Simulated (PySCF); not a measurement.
**Dipole moment and polarisability of nitrosyl chloride**

Nitrosyl chloride, ClNO.
Cartesian coordinates in Å at the PBE0-D3(BJ)/def2-TZVP level; atoms count from 1:
```xyz
3
ClNO angstrom
O     -0.096    1.070    0.433
N     -0.578    0.147    0.004
Cl     0.681   -1.260   -0.455
```

Level: CAM-B3LYP/aug-cc-pVTZ (PySCF), static field, nuclei fixed, core orbitals frozen in the response. The polarisability tensor in these axes (au):

```
x    30.38 -10.20  -3.43
y   -10.20  43.72   7.86
z    -3.43   7.86  25.23
```

**Question.** Diagonalise the tensor; give its mean and Δα, where Δα² is half the sum of the squared differences of the eigenvalues.

**Answer.** Principal values 22.31, 25.04 and 51.97 au; mean 33.11 au = 4.91 Å³ = 5.46 × 10⁻⁴⁰ C²·m²/J; Δα = 28.39 au (86 % of the mean).

**Question.** What is the dipole moment, and where does it point?

**Answer.** (-0.86, 1.49, 0.53) D, 1.80 D in size, pointing from the negative to the positive side. Measured along this direction, the outermost atoms are Cl3 at the negative end and O1 at the positive end.

**Question.** Find the Langevin capture rate constant for H3O+ (19.018 u) meeting this molecule (64.967 u), k = 2.342 × 10⁻⁹ cm³/s × √(α in Å³ / reduced mass in u).

**Answer.** The reduced mass is 14.71 u, so k = 1.35 × 10⁻⁹ cm³/s. The formula leaves out the permanent dipole, which adds to the capture rate.

**Question.** What would n − 1 = 2πNα be for an ideal gas of these molecules at 400 K and 1 atm, electronic part alone?

**Answer.** N = p/kT = 1.8347 × 10¹⁹ cm⁻³, so n − 1 = 2π × N × 4.91 × 10⁻²⁴ cm³ = 566 × 10⁻⁶ at long wavelengths, for an ideal gas.

**Question.** Give the eigenvalues of the traceless quadrupole moment Θ = ½Σq(3rr − r²1), origin at the centre of nuclear charge.

**Answer.** -1.39, 0.67, 0.72 D·Å. The values depend on the origin, since the dipole doesn't vanish. The electronic extent ⟨r²⟩ about the same centre is 213 bohr², a root-mean-square distance of 1.37 Å for the 32 electrons.

**Question.** Sum over states: ᾱ = Σ f/ω², ω in Eh. What share falls to these 10 lowest TDDFT singlets (eV, f)? 2.72, 0.0001; 4.09, 0.0000; 4.28, 0.0004; 5.06, 0.0018; 5.15, 0.0003; 6.64, 0.4634; 8.28, 0.0637; 8.83, 0.0790; 9.01, 0.0727; 9.02, 0.0340.

**Answer.** They add up to 10.29 au, 31.1 % of the 33.11 au; the largest single term is 7.79 au, from the state at 6.64 eV. Terms in order: 0.02, 0.00, 0.01, 0.05, 0.01, 7.79, 0.69, 0.75, 0.66, 0.31 au. Higher excitations give the rest. The strengths listed sum to 0.715.

**Question.** What depolarisation ratio follows for Rayleigh scattering of linearly polarised light, taking the static tensor?

**Answer.** ρ = 3Δα²/(45ᾱ² + 4Δα²) = 2417.7/(49321 + 3223.6) = 0.046.

Isolated species at its PBE0-D3(BJ)/def2-TZVP geometry, gas phase.

These values come from a run that also computed excited states. Hardware: Arm Neoverse V2, one thread, no GPU, shared host. Cost: 4.4 s wall, 0.46 GiB resident at most.
